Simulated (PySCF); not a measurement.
C3H3F3.
Cartesian coordinates in Å at the PBE0-D3(BJ)/def2-SVP level; atoms count from 1:
```
atom  x, y, z in Å
F1     2.526   -0.170   -0.443
C2     1.284    0.273   -0.340
C3     0.283   -0.505    0.056
C4    -1.115   -0.001    0.173
F5    -1.569   -0.180    1.436
F6    -1.181    1.321   -0.108
H7     1.176    1.326   -0.613
H8     0.462   -1.553    0.308
H9    -1.812   -0.526   -0.506
```

All values: CAM-B3LYP/def2-SVPD (PySCF, non-relativistic), on one gas-phase PBE0-D3(BJ)/def2-SVP geometry that isn't relaxed in the solvent. The solvent is an IEF-PCM continuum (Bondi radii, 1.10 Å for H, scaled by 1.2), and excitations are vertical TDDFT with non-equilibrium linear response and a frozen core. Only the electrostatic response of the medium enters.

Gas-phase singlets (H = HOMO, L = LUMO):

```
state  E (eV)  λ (nm)      f  leading configuration
   S1   7.481     166  0.371                H→L 96%
   S2   7.947     156  0.019              H→L+2 65%
   S3   8.026     154  0.018              H→L+1 62%
   S4   8.441     147  0.003              H-1→L 80%
   S5   8.789     141  0.006              H→L+3 80%
```

Task: Give the list for chloroform (ε = 4.711), n² = 2.09.

Result: 
```
state  E (eV)  λ (nm)      f  leading configuration  change by rank (eV)
   S1   7.331     169  0.442                H→L 96%               -0.150
   S2   7.872     157  0.038              H→L+1 74%               -0.075
   S3   8.118     153  0.012              H→L+2 62%               +0.092
   S4   8.498     146  0.003              H-1→L 77%               +0.057
   S5   8.735     142  0.006              H→L+3 82%               -0.054
```

Task: The ground-state energy changes by -0.132 eV from gas to chloroform. By how much does the total energy of gas-phase S1 change?

Result: E(S1) = E(S0) + excitation energy, so it changes by -0.132 − 0.150 = -0.282 eV: it is lowered more than the ground state, which is what a red shift means. This is the vertical state, with the slow part of the continuum still set for S0.

Task: How do the frontier levels move from gas to chloroform?

Result: 
| orbital | gas (eV) | solvent (eV) | change (eV) | Löwdin shares, gas | Löwdin shares, solvent |
| --- | --- | --- | --- | --- | --- |
| LUMO+2 | 1.67 | 1.91 | +0.24 | C2 23 %, F1 16 %, H7 16 %, H8 12 % | F1 16 %, C2 15 %, C4 13 %, H9 12 % |
| LUMO+1 | 1.49 | 1.64 | +0.15 | C2 22 %, C4 20 %, C3 17 %, H9 11 % | C2 32 %, C4 14 %, C3 14 %, F6 11 % |
| LUMO | 0.58 | 0.79 | +0.21 | C2 34 %, C3 27 %, C4 9 %, F1 8 % | C2 33 %, C3 26 %, C4 10 %, F1 8 % |
| HOMO | -9.66 | -9.45 | +0.21 | C3 39 %, C2 30 %, F1 16 %, C4 6 % | C3 39 %, C2 30 %, F1 15 %, C4 6 % |
| HOMO-1 | -11.77 | -11.64 | +0.13 | F5 27 %, F6 22 %, C4 18 %, C3 13 % | F5 25 %, F6 22 %, C4 19 %, C3 13 % |
| HOMO-2 | -12.77 | -12.56 | +0.21 | F1 38 %, C2 23 %, C3 14 %, H7 14 % | F1 35 %, C2 24 %, C3 16 %, H7 14 % |
| HOMO-3 | -13.43 | -13.38 | +0.05 | F6 54 %, F5 36 % | F6 58 %, F5 23 %, C3 6 %, C4 4 % |

The HOMO–LUMO gap goes from 10.23 to 10.25 eV. Rows go by rank; for LUMO+1 and LUMO+2 the atom shares or the degeneracy differ between the runs, so the row needn't follow one orbital.

Time and hardware: of two timed runs behind this (TDDFT CAM-B3LYP/def2-SVPD; inputs of 9 atoms), the shorter took 16 s of wall time and the longer 38 s, on one thread of Arm Neoverse V1. The hosts were shared with other jobs.
